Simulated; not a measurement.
Basis-set extrapolation for C4H4O, SMILES `C=C1C=C1O` (PBE0-D4/def2-TZVP geometry, frozen core). Multiplicity 1, RHF reference.

```tsv
	def2-TZVPP	def2-QZVPP
HF	-228.627865	-228.637938
MP2 correlation	-0.854941	-0.914213
CCSD(T) correlation	-0.916687	not run
```

Energies in hartree. Use E(X) = E(∞) + A·exp(−7.88·√X) for Hartree–Fock and E(X) = E(∞) + B·X^(−2.97) for correlation, with X = 3 and 4, and add CCSD(T) minus MP2 of the smaller set to the MP2 limit.

**Question.** What is the CCSD(T) energy at the basis-set limit?

**Answer.** HF limit: -228.637938 + (-0.010073) × 0.13774 = -228.63933. MP2 limit: -0.914213 + (-0.059272) × 0.74074 = -0.95812. Higher-order term: -0.916687 − (-0.854941) = -0.06175. Total: -229.65920 hartree, 301.0 kJ/mol below CCSD(T)/def2-TZVPP.

Wall-clock times of runs on this molecule (9 atoms): PBE0-D4/def2-TZVPP single point, 2.4 s; PBE0-D4/def2-TZVP vibrational analysis, 1.9 min. They ran on 2 threads of Arm Neoverse V2. The hosts were shared with other jobs. The program was a development build.
